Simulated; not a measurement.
We consider chalcopyrite CdSnP2, described by LDA (plane waves, PAW).

Numerical settings: plane-wave cutoff 520 eV, 8×8×8 k mesh, Fermi–Dirac smearing 0.01 eV, scalar-relativistic PAW data made under PBE.

The volume scan:

| V (Å³/atom) | E − E_lowest (meV/atom) | P (GPa) |
|---|---|---|
| 23.398 | 9.17 | 3.13 |
| 23.885 | 2.20 | 1.48 |
| 24.373 | 0.00 | 0.00 |
| 24.860 | 2.05 | -1.32 |
| 25.348 | 7.90 | -2.50 |

Question: Estimate the bulk modulus from the pressures at 23.885 and 24.860 Å³/atom, and compare it with a fit to all energies.

Answer: B = −V dP/dV. Between V = 23.885 and 24.860 Å³/atom, dP/dV = (-1.32 − (1.48))/(24.860 − 23.885) = -2.87 GPa per Å³/atom; at the midpoint 24.373 Å³/atom this gives B ≈ 70.0 GPa. The third-order Birch–Murnaghan fit gives V0 = 24.372 Å³/atom, B0 = 69.8 GPa, B′ = 4.7, which lies within 1 % of that estimate.

Shape and atoms are relaxed at each volume.

Note: the relaxation could not lower the start's symmetry, so the cell can be a saddle point above a distorted one.

Spin–orbit coupling is not included.

Computed values are for the static lattice.

Cost on a shared machine: roughly 19 core-minutes.
